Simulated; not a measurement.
Species: NH3, charge 0, singlet. NH3 (azane, SMILES N).
B3LYP-D3(BJ)/def2-TZVP minimum from the program:
```xyz
4

N      0.0022    -0.0038     0.1116
H     -0.0020     0.9512    -0.2281
H      0.8095    -0.4644    -0.2929
H     -0.8232    -0.4600    -0.2599
```
Charge 0, spin multiplicity 1.

Total energies in hartree. Radicals and triplets start from unrestricted determinants; spin-orbit coupling is neglected. Cores are frozen in correlated methods. No relativity. For partners of very few electrons the exact lower level stands in for a higher one.

```tsv
species	HF/cc-pVTZ	CCSD(T)/cc-pVTZ	HF/cc-pVQZ	CCSD(T)/cc-pVQZ	CCSDT(Q)/cc-pVQZ
1: NH3 (SMILES N)	-56.21775	-56.47304	-56.22299	-56.49297	-56.49347
2: N (quartet)	-54.40069	-54.51471	-54.40372	-54.52482	-54.52521
3: H (doublet)	-0.49981	-0.49981	-0.49995	-0.49995	-0.49995
```

**Question.** Work out the enthalpy of formation at 298 K (by atomisation, with harmonic B3LYP-D3(BJ) thermal terms and the atoms' measured values of the G2/97 table; no spin-orbit terms) in kcal/mol: take Hartree-Fock from cc-pVQZ, extrapolate the CCSD(T) correlation energy as X^-3 (X = 3, 4), and add CCSDT(Q) - CCSD(T) in cc-pVQZ. The further terms named in the bracket sum to +0.45766 hartree. 1 hartree = 627.51 kcal/mol.

**Answer.** 
Species 1: correlation (64·(-0.26998) - 27·(-0.25529))/37 = -0.28070; step -0.00050; E1 = -56.22299 + (-0.28070) + (-0.00050) = -56.50419
Species 2: correlation (64·(-0.12110) - 27·(-0.11402))/37 = -0.12627; step -0.00039; E2 = -54.40372 + (-0.12627) + (-0.00039) = -54.53038
Species 3: correlation (64·(0.00000) - 27·(0.00000))/37 = 0.00000; step +0.00000; E3 = -0.49995 + (0.00000) + (+0.00000) = -0.49995
+1·E1 -1·E2 -3·E3 +0.45766 = -0.01630 hartree = -10.2 kcal/mol. Measured: -10.9 kcal/mol, -45.6 kJ/mol (Active Thermochemical Tables 1.112 (ions: stationary electron), as tabulated in the package chemicals). The composite differs from it by +0.7 kcal/mol; core, relativistic and spin-orbit terms are not in it.
